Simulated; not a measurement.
PBE against CCSD(T) for [hydrogen peroxide]+. Each level is taken at its own relaxed geometries (where no basis is named, def2-TZVP; correlated levels with the program's default frozen cores; DFT functionals carry a dispersion term only where D3 is named; B3LYP without a tag has the VWN-RPA local term).

The structure compared is the lowest at CCSD(T) among those that both levels reach and that pass the checks made (modes over 15 cm⁻¹, clear bonding, no singlet with degenerate open orbitals and, where defined, T1 under 0.022 for singlets or 0.03 for open shells and <S²> within 0.1 of the pure value). Its geometry at CCSD(T):

```xyz
4

O     -0.5808    -0.0156     0.3105
O      0.5807     0.0156    -0.3105
H     -1.2465     0.0248    -0.4323
H      1.2465    -0.0248     0.4323
```
Charge +1, spin multiplicity 2.

```
quantity                                              B3LYP/6-31G*    PBE  r2SCAN  B3LYP (VWN5)   PBE0  CCSD(T)  PBE − CCSD(T)
----------------------------------------------------  ------------  -----  ------  ------------  -----  -------  -------------
mean O–H bond of the doublet (Å)                             1.003  1.008   0.998         0.999  0.995    0.998         +0.010
mean O–O bond of the doublet (Å)                             1.317  1.327   1.313         1.309  1.291    1.317         +0.009
highest mode of the doublet (cm⁻¹)                            3403   3322    3426          3418   3480     3494           -172
harmonic zero-point energy of the doublet (kcal/mol)         16.93  16.38   16.95         16.90  17.26    17.03          -0.65
```

Open shells are unrestricted. CCSD(T) started from a stationary point reached with PBE0/def2-TZVP. Only some starts were tried; other isomers or loose complexes may lie lower. Multiplicity 4 is left out (loose pieces at CCSD(T)). Modes are matched by rank, not by symmetry. The multiplicity alone is fixed; the levels may sit in different spatial states. 

CCSD(T) is a level with limits of its own, so these are differences from it and not errors. Differences are taken before rounding.
Like structures have the same bonds, angles within 12° and torsions within 30°; open shells and d-metal species must also agree within 0.045 Å and 12 % in the top mode, and such a diatomic may not be both longer by over 0.015 Å and stiffer by over 3 % at one level, to screen out the grossest mismatches of electronic state.
Bonds are judged by distance (1.2 times the sum of covalent radii, 1.32 for bridging hydrogen, 1.5 where pieces are held stiffly; atoms across a flat four-ring of two O, N, S or halogen bridges, and doubly bridged s-block atoms, are not joined).
